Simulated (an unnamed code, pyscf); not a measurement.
PH₂• + water (H₂O) → PH₂• + water (H₂O), a four-centre exchange on the doublet surface: H–P, H–O broken, H–P, H–O formed. Structures and frequencies: ωB97X-D3(BJ)/def2-SVP in PySCF. Wave-function energies: unnamed code, frozen core, RHF or UHF references. In kcal/mol, from the separated reactants.

Cost: rough CPU time of the saddle's run relative to CCSD(T)/cc-pV(D+d)Z, from one job on a shared machine, with the HF step and its search for lower states.

```csv
level,barrier,reaction energy,cost
B3LYP-D3(BJ)/def2-TZVP,55.12,0.00,–
PBE/def2-TZVP,47.81,0.00,–
CCSD(T)/cc-pV(D+d)Z,58.42,0.00,1
CCSDT(Q)/cc-pV(D+d)Z,[?],0.00,41
CCSD(T)/cc-pV(T+d)Z,58.13,0.00,6
CCSD(T)/cc-pV(Q+d)Z,[?],0.00,–
```

Task: Some entries are withheld; supply them.

Result: 
- CCSDT(Q)/cc-pV(D+d)Z, barrier: 58.01
- CCSD(T)/cc-pV(Q+d)Z, barrier: 58.50

In cc-pV(D+d)Z, going from CCSD(T) to CCSDT(Q) shifts the barrier by -0.41 and the reaction energy by 0.00 kcal/mol. With HF in the quadruple-zeta basis and the correlation energy extrapolated as X⁻³ from X = 3, 4, CCSD(T) gives 58.24 and 0.00; adding the double-zeta shift gives ΔE‡ = 57.83 and ΔE = 0.00 kcal/mol, without core correlation, relativity or geometry relaxation at these levels. The same reactants have a lower exit, to HO–PH₂ + H• (barrier +44.43 kcal/mol at ωB97M-D3(BJ), against +56.04 kcal/mol here). One saddle was located; it need not be the lowest between these sides.
